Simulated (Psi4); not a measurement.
# C2HO (ethynyloxy radical) at UB3LYP/6-31G(d) (spherical functions)

Aim: the energy change on altering one bond length of C2HO (ethynyloxy radical) at UB3LYP/6-31G* (spherical functions), from 2 runs. Input form: a Python script.

Program for the calculation: Psi4 1.11.

2 further runs of the same task are left out: 1 that didn't finish, 1 set aside as unsound or not needed.

### 1 Starting point

The species is C2HO (4 atoms), meant as a doublet with charge 0. SMILES: `C#C[O]`. The coordinates come from a PBE0-D4/def2-TZVP relaxation.

Bond lengths: C1–C2 1.288 Å, C2–O3 1.167 Å, C1–H4 1.072 Å. Angles: C1–C2–O3 170.9°, C2–C1–H4 137.7°.

### 2 A single-point energy at UB3LYP/6-31G(d) (spherical functions)

c2ho.xyz reads:

```xyz
4
C2HO
C     -0.562500     0.217400    -0.417800
C      0.342300    -0.396600     0.262400
O      1.068800    -1.106500     0.836800
H     -0.793100     1.225500    -0.701600
```

job.py reads:

```python
import psi4

psi4.set_memory(1600000000)
psi4.set_num_threads(1)
psi4.core.set_output_file('output.dat', False)

with open('c2ho.xyz') as f:
    atoms = ''.join(f.readlines()[2:])
molecule = psi4.geometry('0 2\n' + atoms + 'symmetry c1\nno_reorient\nno_com')

psi4.set_options({
    'basis': '6-31G*',
    'reference': 'uks',
    'puream': True,
    'e_convergence': 1e-09,
    'd_convergence': 1e-08,
    'scf_type': 'pk',
    'dft_radial_points': 99,
    'dft_spherical_points': 590,
    'maxiter': 100,
})

result, w = psi4.energy('b3lyp', return_wfn=True)
psi4.oeprop(w, 'WIBERG_LOWDIN_INDICES', 'LOWDIN_CHARGES', 'MAYER_INDICES', title='B3LYP')
print(f'total energy {result:.8f} hartree = {result * 27.211386:.5f} eV')
for k, v in sorted(psi4.core.scalar_variables().items()):
    print(f'{k:45s} {v:18.10f}')
```

Command:

```bash
$ python job.py
```

output.dat (excerpt; [...] marks lines left out):

```text
[...]
  Running in c1 symmetry.
[...]
  Nuclear repulsion =   52.604309608544838
[...]
  Multiplicity = 2
[...]
  Nalpha       = 11
  Nbeta        = 10
[...]
    Number of basis functions: 44
[...]
   @UKS iter   1:  -151.82406243751805   -3.70023e-01   1.00514e-02 DIIS/ADIIS
[...]
   @UKS iter  13:  -151.91977438437576   -1.46940e-11   7.25056e-09 DIIS
[...]
   @S^2 Observed:                7.576612447E-01
[...]
    Orbital Energies [Eh]
    ---------------------
    Alpha Occupied:
       1A    -19.226637     2A    -10.308341     3A    -10.228641
       4A     -1.129584     5A     -0.790459     6A     -0.551889
       7A     -0.508839     8A     -0.476066     9A     -0.452555
      10A     -0.288051    11A     -0.267584
    Alpha Virtual:
      12A      0.017024    13A      0.046755    14A      0.121116
      15A      0.212222    16A      0.346423    17A      0.487040
      18A      0.514510    19A      0.539091    20A      0.572763
      21A      0.596972    22A      0.725154    23A      0.783851
      24A      0.902662    25A      0.962659    26A      1.003543
[...]
  @UKS Final Energy:  -151.91977438437576
   => Energetics <=
    Nuclear Repulsion Energy =             52.6043096085448383
    One-Electron Energy =                -309.5538474267135598
    Two-Electron Energy =                 120.9767241795637744
    DFT Exchange-Correlation Energy =     -15.9469607457707738
    Empirical Dispersion Energy =           0.0000000000000000
    VV10 Nonlocal Energy =                  0.0000000000000000
    Total Energy =                       -151.9197743843757280
[...]
 Multipole Moments:
 ------------------------------------------------------------------------------------
     Multipole            Electronic (a.u.)      Nuclear  (a.u.)        Total (a.u.)
 ------------------------------------------------------------------------------------
 L = 1.  Multiply by 2.5417464519 to convert [e a0] to [Debye]
 Dipole X            :        -12.2622982           12.1624663           -0.0998319
 Dipole Y            :         17.0884672          -16.4438298            0.6446373
 Dipole Z            :         -9.7126979            9.5627701           -0.1499278
 Magnitude           :                                                    0.6693296
[...]
```

Standard output:

```text
total energy -151.91977438 hartree = -4133.94762 eV
CURRENT ENERGY                                   -151.9197743844
CURRENT REFERENCE ENERGY                         -151.9197743844
DD SOLVATION ENERGY                                 0.0000000000
DFT FUNCTIONAL TOTAL ENERGY                      -151.9197743844
DFT TOTAL ENERGY                                 -151.9197743844
DFT VV10 ENERGY                                     0.0000000000
DFT XC ENERGY                                     -15.9469607458
GRID ELECTRONS ALPHA                               11.0000000026
GRID ELECTRONS BETA                                10.0000000021
GRID ELECTRONS TOTAL                               21.0000000047
NUCLEAR REPULSION ENERGY                           52.6043096085
ONE-ELECTRON ENERGY                              -309.5538474267
PCM POLARIZATION ENERGY                             0.0000000000
PE ENERGY                                           0.0000000000
SCF ITERATION ENERGY                             -151.9197743844
SCF ITERATIONS                                     13.0000000000
SCF TOTAL ENERGY                                 -151.9197743844
TWO-ELECTRON ENERGY                               120.9767241796
XC GRID RADIAL POINTS                              99.0000000000
XC GRID SPHERICAL POINTS                          590.0000000000
XC GRID TOTAL POINTS                           220472.0000000000
```

Run time: 5.7 s. Hardware: 1 thread of AMD EPYC 9B45 (Zen 5), shared host; peak memory 0.48 GiB.

### 3 The distorted shape: energy and forces at UB3LYP/6-31G(d) (spherical functions)

calc.py reads:

```python
import psi4

psi4.set_memory('1600 MB')
psi4.set_num_threads(1)
psi4.set_output_file('output.dat', False)

molecule = psi4.geometry("""
0 2
C     -0.780455     0.430375    -0.590124
C      0.124345    -0.183625     0.090076
O      1.068800    -1.106500     0.836800
H     -1.011055     1.438475    -0.873924
units angstrom
symmetry c1
""")

psi4.set_options({
    'reference': 'uks',
    'puream': True,
    'e_convergence': 1e-09,
    'd_convergence': 1e-08,
    'scf_type': 'pk',
    'dft_radial_points': 99,
    'dft_spherical_points': 590,
    'maxiter': 100,
})

energy_value, wavefunction = psi4.gradient("b3lyp/6-31G*", return_wfn=True)
psi4.oeprop(wavefunction, "MULLIKEN_CHARGES", "MAYER_INDICES", "DIPOLE")
print('gradient / Eh bohr^-1')
print(energy_value.np.round(6))
print(f'energy = {wavefunction.energy():.10f} Eh')
for k, v in sorted(psi4.core.scalar_variables().items()):
    print(f'{k:45s} {v:18.10f}')
```

Command:

```bash
$ python calc.py
```

output.dat (excerpt; [...] marks lines left out):

```text
[...]
  Running in c1 symmetry.
[...]
  Nuclear repulsion =   46.166846053474181
[...]
  Multiplicity = 2
[...]
  Nalpha       = 11
  Nbeta        = 10
[...]
    Number of basis functions: 44
[...]
   @UKS iter   1:  -151.75174337075248   -7.52802e-01   9.07133e-03 DIIS/ADIIS
[...]
   @UKS iter  17:  -151.83516055823725   -2.55795e-13   3.81912e-09 DIIS
[...]
   @S^2 Observed:                7.758909287E-01
[...]
  @UKS Final Energy:  -151.83516055823725
   => Energetics <=
    Nuclear Repulsion Energy =             46.1668460534741811
    One-Electron Energy =                -297.0385798343396573
    Two-Electron Energy =                 114.8123183352699783
    DFT Exchange-Correlation Energy =     -15.7757451126417720
    Empirical Dispersion Energy =           0.0000000000000000
    VV10 Nonlocal Energy =                  0.0000000000000000
    Total Energy =                       -151.8351605582372770
[...]
  -Total Gradient:
     Atom            X                  Y                   Z
    ------   -----------------  -----------------  -----------------
       1       -0.051079020368     0.026124190851    -0.037292245246
       2       -0.065849908387     0.077376640220    -0.053763247687
       3        0.110121132901    -0.103769374638     0.086570325857
       4        0.006807585193     0.000268517667     0.004485030533
[...]
 Multipole Moments:
 ------------------------------------------------------------------------------------
     Multipole            Electronic (a.u.)      Nuclear  (a.u.)        Total (a.u.)
 ------------------------------------------------------------------------------------
 L = 1.  Multiply by 2.5417464519 to convert [e a0] to [Debye]
 Dipole X            :          0.7669354           -1.1312107           -0.3642753
 Dipole Y            :         -0.8987330            1.6485699            0.7498369
 Dipole Z            :          0.6256210           -0.9647049           -0.3390840
 Magnitude           :                                                    0.8999610
[...]
```

Standard output:

```text
gradient / Eh bohr^-1
[[-0.051079  0.026124 -0.037292]
 [-0.06585   0.077377 -0.053763]
 [ 0.110121 -0.103769  0.08657 ]
 [ 0.006808  0.000269  0.004485]]
energy = -151.8351605582 Eh
CURRENT ENERGY                                   -151.8351605582
CURRENT REFERENCE ENERGY                         -151.8351605582
DD SOLVATION ENERGY                                 0.0000000000
DFT FUNCTIONAL TOTAL ENERGY                      -151.8351605582
DFT TOTAL ENERGY                                 -151.8351605582
DFT VV10 ENERGY                                     0.0000000000
DFT XC ENERGY                                     -15.7757451126
GRID ELECTRONS ALPHA                               11.0000000089
GRID ELECTRONS BETA                                10.0000000108
GRID ELECTRONS TOTAL                               21.0000000197
NUCLEAR REPULSION ENERGY                           46.1668460535
ONE-ELECTRON ENERGY                              -297.0385798343
PCM POLARIZATION ENERGY                             0.0000000000
PE ENERGY                                           0.0000000000
SCF ITERATION ENERGY                             -151.8351605582
SCF ITERATIONS                                     17.0000000000
SCF TOTAL ENERGY                                 -151.8351605582
TWO-ELECTRON ENERGY                               114.8123183353
XC GRID RADIAL POINTS                              99.0000000000
XC GRID SPHERICAL POINTS                          590.0000000000
XC GRID TOTAL POINTS                           220796.0000000000
```

It took 7.5 s on 1 thread of AMD EPYC 9B45 (Zen 5), shared host; peak memory 0.47 GiB.

### 4 What came out

At UB3LYP/6-31G* (spherical functions):

| quantity | value |
| --- | --- |
| first shape: total energy | -151.91977 Eh |
| first shape: dipole moment | 1.70 D |
| first shape: HOMO energy (highest over α and β) | -6.88 eV |
| first shape: LUMO energy (lowest over α and β) | -4.30 eV |
| first shape: ⟨S²⟩ | 0.758 |
| distorted shape: total energy | -151.83516 Eh |
| distorted shape: dipole moment | 2.29 D |
| distorted shape: HOMO energy (highest over α and β) | -7.67 eV |
| distorted shape: LUMO energy (lowest over α and β) | -5.01 eV |
| distorted shape: ⟨S²⟩ | 0.776 |
| distorted shape: largest force on an atom | 8.964 eV/Å |
| energy change with the C2–O3 bond stretched from 1.167 to 1.517 Å | 2.302 eV |

What this shows: With the C2–O3 bond stretched from 1.167 to 1.517 Å the energy rises by 2.30 eV (222 kJ/mol). The first shape isn't relaxed at this level, so the change isn't measured from a minimum. Mulliken charges (distorted shape) run from -0.33 on O3 to +0.31 on C2; they depend strongly on the basis.
